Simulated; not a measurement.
# C3H6S2 (1,3-dithiolane) at PBE0/def2-SVP

What is the vertical singlet–triplet gap of C3H6S2 (1,3-dithiolane) at PBE0/def2-SVP? 

The results are computed with an electronic-structure code.

36 further runs of the same task are left out: 36 set aside as unsound or not needed. Runs told in other sessions of the task aren't counted.

## 1. The structure to begin with

C3H6S2: 11 atoms, total charge 0, spin state singlet. SMILES: `C1CSCS1`. Geometry: relaxed at PBE0-D4/def2-TZVP. This is one conformer, not always the lowest.

Bond lengths: C1–C2 1.513 Å, C2–S3 1.813 Å, S3–C4 1.822 Å, C1–S5 1.801 Å, C4–S5 1.798 Å, C1–H6 1.092 Å, C1–H7 1.092 Å, C2–H8 1.093 Å, C2–H9 1.091 Å, C4–H10 1.090 Å, C4–H11 1.091 Å. Some angles: C1–C2–S3 108.3°, C2–C1–S5 107.1°, C2–S3–C4 97.3°, S3–C4–S5 109.6°, C1–S5–C4 93.9°, C1–C2–H8 111.4°, C1–C2–H9 110.7°, S3–C2–H8 107.4°, S3–C2–H9 109.8°, C2–C1–H6 111.7°.

## 2. A single-point energy at PBE0/def2-SVP

Contents of input.yaml:

```yaml
crystal:
  periodic: [false, false, false]
  atoms:
    - symbol: C
      position_ang: [-0.884140, 0.667400, 0.338740]
    - symbol: C
      position_ang: [-0.052770, -0.244590, 1.214210]
    - symbol: S
      position_ang: [0.856960, -1.389600, 0.143020]
    - symbol: C
      position_ang: [0.834790, -0.363800, -1.362210]
    - symbol: S
      position_ang: [0.194950, 1.270030, -0.970780]
    - symbol: H
      position_ang: [-1.248450, 1.536470, 0.891130]
    - symbol: H
      position_ang: [-1.738290, 0.135820, -0.086800]
    - symbol: H
      position_ang: [-0.681680, -0.845980, 1.875110]
    - symbol: H
      position_ang: [0.648260, 0.334130, 1.817040]
    - symbol: H
      position_ang: [1.849710, -0.244340, -1.742040]
    - symbol: H
      position_ang: [0.220690, -0.855530, -2.117420]
basis:
  gaussian:
    orbitals: def2-SVP
output:
  orbitals: {seedname: orbitals}
accuracy: high
hamiltonian:
  xc: pbe0
```

Started as:

```console
dft run input.yaml --threads 1 --pin off --max-ram 3480MiB --events-out events.jsonl --progress --plain --runs-dir runs
```

The program printed:

```text
Warning: RAYON_NUM_THREADS=1 ignored (pool sized by the plan → 1); use --threads N
Functional definition: PBE0
  name "PBE0"
  parameter a = 0.25
  parameter kappa = 0.804
  parameter beta = 0.06672455060314922
  exchange = (1 - a)*pbe_x(kappa = kappa, mu = beta*pi^2/3) + a*exact_x
  correlation = pbe_c(beta = beta)
2572 factors; integrals over basis functions are off by at most 4.0e-9 eV
mean field evaluation 1: about -24854.0576 eV, gradient 4.4e1 eV
mean field evaluation 2: about -24850.8765 eV, gradient 5.6e1 eV
mean field evaluation 4: about -24858.7312 eV, gradient 8.5e-1 eV
mean field evaluation 8: about -24859.0446 eV, gradient 2.7e-1 eV
mean field evaluation 16: about -24859.0448 eV, gradient 4.2e-5 eV
mean field -24859.04480282 eV, -913.5530464378 hartree, gradient 3.0e-8 eV, S^2 0.000000; 0 other end points of the search recorded, 0 dependent functions left out
reference -24859.04480512 eV, -913.5530465225 hartree; 28, 28 occupied and 80, 80 virtual orbitals, 2572 factors
Total energy: -24859.04480512 eV, -913.5530465225 hartree
```

It took 14 s on 1 thread of Arm Neoverse V1, shared host; peak memory 0.44 GiB.

## 3. The triplet at the same level

Contents of job.yaml:

```yaml
crystal:
  periodic: [false, false, false]
  atoms:
    - {symbol: C, position_ang: [-0.884140, 0.667400, 0.338740]}
    - {symbol: C, position_ang: [-0.052770, -0.244590, 1.214210]}
    - {symbol: S, position_ang: [0.856960, -1.389600, 0.143020]}
    - {symbol: C, position_ang: [0.834790, -0.363800, -1.362210]}
    - {symbol: S, position_ang: [0.194950, 1.270030, -0.970780]}
    - {symbol: H, position_ang: [-1.248450, 1.536470, 0.891130]}
    - {symbol: H, position_ang: [-1.738290, 0.135820, -0.086800]}
    - {symbol: H, position_ang: [-0.681680, -0.845980, 1.875110]}
    - {symbol: H, position_ang: [0.648260, 0.334130, 1.817040]}
    - {symbol: H, position_ang: [1.849710, -0.244340, -1.742040]}
    - {symbol: H, position_ang: [0.220690, -0.855530, -2.117420]}
basis:
  gaussian: {orbitals: def2-SVP}
total_charge: 0
magnetization: {spin_polarized: true, initial_magnetization: 2}
hamiltonian: {xc: pbe0}
accuracy: high
output: {orbitals: {seedname: orbitals}}
```

Started as:

```console
dft run job.yaml --threads 1 --pin off --max-ram 3480MiB --events-out events.jsonl --progress --plain --runs-dir runs
```

The program printed:

```text
Warning: RAYON_NUM_THREADS=1 ignored (pool sized by the plan → 1); use --threads N
Functional definition: PBE0
  name "PBE0"
  parameter a = 0.25
  parameter kappa = 0.804
  parameter beta = 0.06672455060314922
  exchange = (1 - a)*pbe_x(kappa = kappa, mu = beta*pi^2/3) + a*exact_x
  correlation = pbe_c(beta = beta)
2572 factors; integrals over basis functions are off by at most 4.0e-9 eV
mean field evaluation 1: about -24847.5150 eV, gradient 3.5e1 eV
mean field evaluation 2: about -24838.2794 eV, gradient 5.2e1 eV
mean field evaluation 4: about -24853.3376 eV, gradient 7.6e0 eV
mean field evaluation 8: about -24854.0557 eV, gradient 1.1e0 eV
mean field evaluation 16: about -24854.1015 eV, gradient 3.2e-1 eV
mean field evaluation 32: about -24853.9213 eV, gradient 2.3e0 eV
mean field -24854.11474291 eV, -913.3718700779 hartree, gradient 1.3e-8 eV, S^2 2.006235; 5 other end points of the search recorded, 0 dependent functions left out
reference -24854.11474540 eV, -913.3718701693 hartree; 29, 27 occupied and 79, 81 virtual orbitals, 2572 factors
Total energy: -24854.11474540 eV, -913.3718701693 hartree
```

It took 75 s on 1 thread of Arm Neoverse V1, shared host; peak memory 0.63 GiB.

## 4. Outcome

At PBE0/def2-SVP:

| quantity | value |
| --- | --- |
| singlet: total energy | -913.55305 Eh |
| singlet: HOMO energy | -6.36 eV |
| singlet: LUMO energy | 0.50 eV |
| singlet: HOMO–LUMO gap | 6.85 eV |
| triplet: total energy | -913.37187 Eh |
| triplet: HOMO energy (highest over α and β) | -1.67 eV |
| triplet: ⟨S²⟩ | 2.006 |
| vertical energy of the triplet above the singlet | 4.930 eV |

**Reading.** At this shape the triplet lies 4.93 eV (114 kcal/mol) above the singlet.
